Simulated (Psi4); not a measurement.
**[BH4]− (SMILES [H][B-]([H])([H])[H]): TPSS/def2-TZVP (sweep point 3)**

Aim: the vertical ionisation energy of [BH4]− at TPSS/def2-TZVP (sweep point 3), from 2 runs. 

The results are computed with Psi4 1.11.

4 further runs of the same task are left out: 4 set aside as unsound or not needed.

## Step 1: Starting point

[BH4]− has 5 atoms, charge -1, and is taken as a singlet. As SMILES, `[H][B-]([H])([H])[H]`. Geometry: relaxed at GFN2-xTB.

Bond lengths: B1–H2 1.229 Å, B1–H3 1.229 Å, B1–H4 1.229 Å, B1–H5 1.229 Å. Angles: H2–B1–H3 109.5°, H2–B1–H4 109.5°, H2–B1–H5 109.5°, H3–B1–H4 109.5°, H3–B1–H5 109.5°, H4–B1–H5 109.5°.

## Step 2: A single-point energy at TPSS/def2-TZVP (sweep point 3)

The input, input.in:

```
memory 1.6 GB

molecule m {
  -1 1
  B      0.000000    -0.000190    -0.000050
  H      0.011880    -0.020580     1.229120
  H      1.154650     0.011840    -0.420810
  H     -0.587600     1.007810    -0.387560
  H     -0.578930    -0.998880    -0.420690
  symmetry c1
}

set basis def2-TZVP
set puream true
set scf_type pk
set dft_radial_points 35
set dft_spherical_points 110

energy('tpss')
```

Started as:

```
$ psi4 -n 1 input.in input.out
```

input.out:

```text
[...]
  Running in c1 symmetry.
[...]
  Nuclear repulsion =   10.192673175633663
[...]
  Multiplicity = 1
[...]
  Nalpha       = 5
  Nbeta        = 5
[...]
    Number of basis functions: 55
[...]
   @RKS iter   1:   -26.94449094100796   -2.34800e-01   1.23863e-02 DIIS/ADIIS
[...]
   @RKS iter   6:   -27.27846041226533   -6.14109e-07   5.56132e-07 DIIS
[...]
    Orbital Energies [Eh]
    ---------------------
    Doubly Occupied:
       1A     -6.278098     2A     -0.211820     3A     -0.027490
       4A     -0.027443     5A     -0.027368
[...]
  @RKS Final Energy:   -27.27846041226533
   => Energetics <=
    Nuclear Repulsion Energy =             10.1926731756336633
    One-Electron Energy =                 -57.8474017405344441
    Two-Electron Energy =                  26.1207982925453450
    DFT Exchange-Correlation Energy =      -5.7445301399098980
    Empirical Dispersion Energy =           0.0000000000000000
    VV10 Nonlocal Energy =                  0.0000000000000000
    Total Energy =                        -27.2784604122653320
[...]
 Multipole Moments:
 ------------------------------------------------------------------------------------
     Multipole            Electronic (a.u.)      Nuclear  (a.u.)        Total (a.u.)
 ------------------------------------------------------------------------------------
 L = 1.  Multiply by 2.5417464519 to convert [e a0] to [Debye]
 Dipole X            :          0.0003597           -0.0000000            0.0003597
 Dipole Y            :         -0.0015003            0.0007126           -0.0007877
 Dipole Z            :         -0.0005515            0.0001950           -0.0003564
 Magnitude           :                                                    0.0009364
[...]
```

Wall time 2.3 s (1 thread of Intel Xeon 6975P-C (Granite Rapids), shared host); peak memory 0.29 GiB.

## Step 3: Doublet neutral BH4, same level

The input, bh4.inp:

```
memory 1.6 GB

molecule geom {
  0 2
  B      0.000000    -0.000190    -0.000050
  H      0.011880    -0.020580     1.229120
  H      1.154650     0.011840    -0.420810
  H     -0.587600     1.007810    -0.387560
  H     -0.578930    -0.998880    -0.420690
  units angstrom
  symmetry c1
}

set {
  reference            uks
  puream               true
  scf_type             pk
  dft_radial_points    35
  dft_spherical_points 110
  maxiter              150
}

energy("tpss/def2-TZVP")
```

Started as:

```
$ psi4 bh4.inp bh4.out -n 1
```

bh4.out:

```text
[...]
  Running in c1 symmetry.
[...]
  Nuclear repulsion =   10.192673175633663
[...]
  Multiplicity = 2
[...]
  Nalpha       = 5
  Nbeta        = 4
[...]
    Number of basis functions: 55
[...]
   @UKS iter   1:   -26.98120190086235   -2.71511e-01   8.02825e-03 ADIIS/DIIS
[...]
   @UKS iter  15:   -27.12341483138387   -1.78062e-09   8.38463e-07 DIIS
[...]
   @S^2 Observed:                7.561515760E-01
[...]
    Orbital Energies [Eh]
    ---------------------
    Alpha Occupied:
       1A     -6.589969     2A     -0.524720     3A     -0.346340
       4A     -0.328256     5A     -0.328205
    Alpha Virtual:
       6A      0.040175     7A      0.074883     8A      0.075045
       9A      0.075876    10A      0.117922    11A      0.128150
      12A      0.128180    13A      0.219284    14A      0.312634
      15A      0.328368    16A      0.382047    17A      0.382109
      18A      0.388309    19A      0.562087    20A      0.672749
      21A      0.675832    22A      0.676233    23A      0.698413
      24A      0.839841    25A      0.859355    26A      0.859606
[...]
  @UKS Final Energy:   -27.12341483138387
   => Energetics <=
    Nuclear Repulsion Energy =             10.1926731756336633
    One-Electron Energy =                 -55.0687500622406247
    Two-Electron Energy =                  23.2257747707001379
    DFT Exchange-Correlation Energy =      -5.4731127154770460
    Empirical Dispersion Energy =           0.0000000000000000
    VV10 Nonlocal Energy =                  0.0000000000000000
    Total Energy =                        -27.1234148313838688
[...]
 Multipole Moments:
 ------------------------------------------------------------------------------------
     Multipole            Electronic (a.u.)      Nuclear  (a.u.)        Total (a.u.)
 ------------------------------------------------------------------------------------
 L = 1.  Multiply by 2.5417464519 to convert [e a0] to [Debye]
 Dipole X            :         -0.0002154           -0.0000000           -0.0002154
 Dipole Y            :          0.0020640            0.0007126            0.0027766
 Dipole Z            :          0.0005956            0.0001950            0.0007906
 Magnitude           :                                                    0.0028950
[...]
```

It took 3.9 s on 1 thread of Intel Xeon 6975P-C (Granite Rapids), shared host; peak memory 0.29 GiB.

## Step 4: Results

Level: TPSS/def2-TZVP (sweep point 3).

| quantity | value |
| --- | --- |
| singlet [BH4]−: total energy | -27.27846 Eh |
| singlet [BH4]−: HOMO energy | -0.74 eV |
| singlet [BH4]−: LUMO energy | 6.44 eV |
| singlet [BH4]−: HOMO–LUMO gap (to an unbound level, set by the basis) | 7.19 eV |
| doublet neutral BH4: total energy | -27.12341 Eh |
| doublet neutral BH4: dipole moment | 0.01 D |
| doublet neutral BH4: HOMO energy (highest over α and β) | -8.20 eV |
| doublet neutral BH4: LUMO energy (lowest over α and β) | -7.74 eV |
| doublet neutral BH4: ⟨S²⟩ | 0.756 |
| vertical detachment energy (to the doublet neutral) | 4.219 eV |

**Reading.** Removing an electron at fixed nuclei costs 4.22 eV (97 kcal/mol). −ε(HOMO) before ionisation, 0.74 eV, is 3.47 eV below this ionisation energy.
